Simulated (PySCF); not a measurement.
**AlH (SMILES [AlH]) at PBE/def2-TZVPPD**

What is the energy change on altering one bond length of AlH at PBE/def2-TZVPPD? Input form: a Python script.

The results are computed with PySCF 2.14.0.

5 further runs of the same task are left out: 1 that didn't finish, 4 set aside as unsound or not needed. Runs told in other sessions of the task aren't counted.

## Step 1: The structure to begin with

AlH: 2 atoms, total charge 0, spin state singlet. As SMILES, `[AlH]`. Geometry: a GFN2-xTB relaxation, a rough one for these elements and not checked as a minimum.

Bond lengths: Al1–H2 1.613 Å.

## Step 2: A single-point energy at PBE/def2-TZVPPD

start.xyz reads:

```xyz
2

Al     0.000000     0.000000     0.000000
H      0.000000     0.000000     1.613470
```

run.py reads:

```python
from pyscf import gto, dft

mol = gto.M(
    atom='start.xyz',
    charge=0,
    max_memory=1860,
    verbose=3,
    basis='def2-tzvppd',
)

ks = dft.RKS(mol)
ks.xc = 'pbe'
ks.conv_tol = 1e-10
ks.grids.level = 5
ks.kernel()
if not ks.converged:
    ks = ks.newton().run(ks.mo_coeff, ks.mo_occ)

etot = ks.e_tot
print(f'total energy: {etot:.8f} hartree')
```

Run with:

```sh
$ OMP_NUM_THREADS=1 python run.py
```

Standard output:

```text
converged SCF energy = -242.837231065405
total energy: -242.83723107 hartree
```

Wall time 3.3 s (1 thread of Arm Neoverse V2, shared host); peak memory 0.29 GiB.

## Step 3: The distorted shape at the same level

mol.xyz reads:

```xyz
2

Al     0.000000     0.000000    -0.806730
H      0.000000     0.000000     1.613470
```

run.py reads:

```python
from pyscf import gto, dft

mol = gto.Mole()
mol.atom = 'mol.xyz'
mol.verbose = 3
mol.basis = 'def2-tzvppd'
mol.max_memory = 1860
mol.charge = 0
mol.build()

ks = dft.RKS(mol, xc='pbe')
ks.conv_tol = 1e-10
ks.grids.level = 5
ks.kernel()
if not ks.converged:
    ks = ks.newton().run(ks.mo_coeff, ks.mo_occ)

etot = ks.e_tot
print('E(%s) = %.9f' % ('PBE', etot))
```

Run with:

```sh
$ OMP_NUM_THREADS=1 python run.py
```

Standard output:

```text
converged SCF energy = -242.79877768189
E(PBE) = -242.798777682
```

Wall time 2.5 s (1 thread of Arm Neoverse V2, shared host); peak memory 0.29 GiB.

## Step 4: Results

Level: PBE/def2-TZVPPD.

| quantity | value |
| --- | --- |
| first shape: total energy | -242.83723 Eh |
| first shape: dipole moment | 0.03 D |
| first shape: HOMO energy | -4.88 eV |
| first shape: LUMO energy | -2.53 eV |
| first shape: HOMO–LUMO gap | 2.35 eV |
| distorted shape: total energy | -242.79878 Eh |
| distorted shape: dipole moment | 3.06 D |
| distorted shape: HOMO energy | -4.78 eV |
| distorted shape: LUMO energy | -2.96 eV |
| distorted shape: HOMO–LUMO gap | 1.82 eV |
| energy change with the Al1–H2 bond stretched from 1.613 to 2.420 Å | 1.046 eV |

What this shows: One bond (distorted shape) is far stretched, which a spin-restricted single reference describes badly; a broken-symmetry solution may lie lower. With the Al1–H2 bond stretched from 1.613 to 2.420 Å the energy rises by 1.05 eV (101 kJ/mol). The first shape isn't relaxed at this level, so the change isn't measured from a minimum. A restricted reference can't describe the breaking bond well at this length.
